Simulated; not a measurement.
## Molecular dynamics of BFH$_{3}$N

Input:

```yaml
crystal:
  periodic: [false, false, false]
  atoms:
    - { symbol: B, position_ang: [0.564618, 0.153698, 0.116403] }
    - { symbol: F, position_ang: [-0.064068, -0.936727, 0.694773] }
    - { symbol: "N", position_ang: [1.927394, -0.000793, -0.249214] }
    - { symbol: H, position_ang: [2.256376, -1.060384, -0.075052] }
    - { symbol: H, position_ang: [2.558102, 0.669616, -0.735342] }
    - { symbol: H, position_ang: [0.114628, 1.212033, 0.200333] }
basis:
  gaussian: { orbitals: def2-mTZVP }
hamiltonian:
  xc: lda
md:
  timestep: 2.5
  n_steps: 40
  ensemble: nvt_nose_hoover
  temperature: 200.0
  initial_velocities: maxwell_boltzmann
  seed: 22749
```

Run as:

```bash
$ dft run input.yaml --threads 2 --pin off --max-ram 3072MiB --backend cpu --events-out ev --progress --plain --runs-dir out
```

It goes on from the last frame of an earlier run, with new velocities.

Output, in part (one step line in 2, the closing report, with atoms numbered from 0):

```
md step     0: t =     0.00 fs  T =   200.0 K  F+E_penalty+E_count = -4898.49401502 eV  E_kin = 0.103408 eV  conserved = -4898.39060702 eV  (25 SCF iters)
md step     2: t =     5.00 fs  T =   324.1 K  F+E_penalty+E_count = -4898.36283079 eV  E_kin = 0.167584 eV  conserved = -4898.19500072 eV  (36 SCF iters)
md step     4: t =    10.00 fs  T =   609.5 K  F+E_penalty+E_count = -4898.30585048 eV  E_kin = 0.315129 eV  conserved = -4897.98816664 eV  (30 SCF iters)
md step     6: t =    15.00 fs  T =   471.5 K  F+E_penalty+E_count = -4898.76130553 eV  E_kin = 0.243799 eV  conserved = -4898.51039860 eV  (29 SCF iters)
md step     8: t =    20.00 fs  T =   421.7 K  F+E_penalty+E_count = -4898.63161586 eV  E_kin = 0.218015 eV  conserved = -4898.40293272 eV  (28 SCF iters)
md step    10: t =    25.00 fs  T =  1105.4 K  F+E_penalty+E_count = -4897.63315756 eV  E_kin = 0.571516 eV  conserved = -4897.04149590 eV  (35 SCF iters)
md step    12: t =    30.00 fs  T =  2058.5 K  F+E_penalty+E_count = -4898.44692819 eV  E_kin = 1.064306 eV  conserved = -4897.33336072 eV  (35 SCF iters)
md step    14: t =    35.00 fs  T = 54508.4 K  F+E_penalty+E_count = -4892.66309082 eV  E_kin = 28.183016 eV  conserved = -4861.06913600 eV  (64 SCF iters)
md step    16: t =    40.00 fs  T = 23056.2 K  F+E_penalty+E_count = -4891.62056335 eV  E_kin = 11.920958 eV  conserved = -4861.56009607 eV  (81 SCF iters)
md step    18: t =    45.00 fs  T = 13081.5 K  F+E_penalty+E_count = -4891.60126801 eV  E_kin = 6.763653 eV  conserved = -4861.64505987 eV  (66 SCF iters)
md step    20: t =    50.00 fs  T =  7608.4 K  F+E_penalty+E_count = -4891.60366001 eV  E_kin = 3.933857 eV  conserved = -4861.68116135 eV  (67 SCF iters)
md step    22: t =    55.00 fs  T =  4503.0 K  F+E_penalty+E_count = -4891.59504628 eV  E_kin = 2.328205 eV  conserved = -4861.67087397 eV  (34 SCF iters)
md step    24: t =    60.00 fs  T =  2864.2 K  F+E_penalty+E_count = -4891.65768720 eV  E_kin = 1.480917 eV  conserved = -4861.68731168 eV  (33 SCF iters)
md step    26: t =    65.00 fs  T =  1956.8 K  F+E_penalty+E_count = -4891.71704108 eV  E_kin = 1.011730 eV  conserved = -4861.68306594 eV  (33 SCF iters)
md step    28: t =    70.00 fs  T =  1413.5 K  F+E_penalty+E_count = -4891.77643177 eV  E_kin = 0.730818 eV  conserved = -4861.68062611 eV  (33 SCF iters)
md step    30: t =    75.00 fs  T =   980.4 K  F+E_penalty+E_count = -4891.78477950 eV  E_kin = 0.506913 eV  conserved = -4861.68999918 eV  (34 SCF iters)
md step    32: t =    80.00 fs  T =   642.7 K  F+E_penalty+E_count = -4891.74619016 eV  E_kin = 0.332310 eV  conserved = -4861.68761902 eV  (33 SCF iters)
md step    34: t =    85.00 fs  T =   463.0 K  F+E_penalty+E_count = -4891.73689374 eV  E_kin = 0.239401 eV  conserved = -4861.68375672 eV  (34 SCF iters)
md step    36: t =    90.00 fs  T =   395.9 K  F+E_penalty+E_count = -4891.77157125 eV  E_kin = 0.204691 eV  conserved = -4861.68986884 eV  (33 SCF iters)
md step    38: t =    95.00 fs  T =   333.4 K  F+E_penalty+E_count = -4891.79297273 eV  E_kin = 0.172393 eV  conserved = -4861.69319352 eV  (33 SCF iters)
md step    40: t =   100.00 fs  T =   252.2 K  F+E_penalty+E_count = -4891.78647592 eV  E_kin = 0.130417 eV  conserved = -4861.69036340 eV  (56 SCF iters)
Total energy: -4891.78652243 eV, -179.7698389275 hartree
Atom 0 at     0.417507     0.278125     0.190776 Å, force    -0.095442     0.130390     0.053632 eV/Å
Atom 1 at    -0.000801    -0.902141     0.651626 Å, force     0.011730     0.219385    -0.075128 eV/Å
Atom 2 at     1.557659     0.633825    -0.399586 Å, force    -0.427921    -0.515679     0.263519 eV/Å
Atom 3 at     8.613843   -12.557331     1.974613 Å, force    -0.000039     0.000028     0.000001 eV/Å
Atom 4 at     2.199020     1.303620    -0.777966 Å, force     0.283779     0.453215    -0.200269 eV/Å
Atom 5 at    -0.360765     1.270179     0.298458 Å, force     0.227892    -0.287339    -0.041753 eV/Å
Dipole moment:     0.277376     0.226695    -0.117435 e Å
```

The run went to its last step. The conserved energy changed by up to 6200 meV per atom, so the integration failed: the time step of 2.5 fs is too long for the fastest motions that this run met, and the later frames carry no physical meaning.

Parted: N3–H4 1.12 → 15.15 Å. It ends as BFH2N + H. Pairs count as bonded within 1.25 times the sum of covalent radii (0.12 Å more for H–H).

Last frame:

```xyz
6
Properties=species:S:1:pos:R:3
B 0.417 0.278 0.191
F -0.001 -0.902 0.652
N 1.558 0.634 -0.400
H 8.614 -12.557 1.975
H 2.199 1.304 -0.778
H -0.361 1.270 0.298
```

Run time: 27 s on 2 threads of Arm Neoverse N1 (shared host), peak memory 0.1 GiB.
